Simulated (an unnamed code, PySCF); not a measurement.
Molecule: boron oxyfluoride, sum formula BOF, charge 0, multiplicity 1. SMILES: O=BF
Geometry from a B3LYP-D3(BJ)/def2-TZVP (unnamed code) optimisation:
```
B
O 1 1.2071
F 1 1.2860 2 180.00
```
Charge 0, spin multiplicity 1.


Quantity: enthalpy of formation at 298 K (from the atomisation energy, B3LYP-D3(BJ)/def2-TZVP harmonic zero-point and thermal terms from PySCF, and the atoms' enthalpies of formation in the G2/97 table, which holds older values for B and Si; no spin-orbit terms, and no core term in the frozen-core levels), in kcal/mol. Valence correlation only, unless marked. UHF or UKS for open shells. Spin-orbit coupling is left out. No relativistic terms. The coupled-cluster limit lacks core correlation, which all-electron functionals hold. CBS marks a two-point X^-3 extrapolation of the correlation energy; Hartree-Fock from the larger set.

Measured: -145.1 kcal/mol (CRC Handbook, as tabulated in the package chemicals); it holds spin-orbit and relativistic effects, which these rows lack, and core correlation, which the frozen-core levels lack. This is an older compilation, not checked against later work.

```tsv
level	program	enthalpy of formation at 298 K (kcal/mol)	error against measurement
M06-L-D4/def2-TZVPD	PySCF + dftd4	-137.7	7.4
B97M-V/def2-TZVPD	unnamed code	-139.0	6.1
PBE0/STO-3G	unnamed code	-156.3	-11.2
PBE0-D4/def2-TZVPD	unnamed code + dftd4	-135.7	9.4
r2SCAN0-D4/def2-TZVPD	unnamed code + dftd4	-126.2	18.9
CAM-B3LYP-D4/def2-TZVPD	unnamed code + dftd4	-139.5	5.6
CCSD(T)/CBS(aug-cc-pVTZ,aug-cc-pVQZ)	unnamed code	-137.4	7.7
```
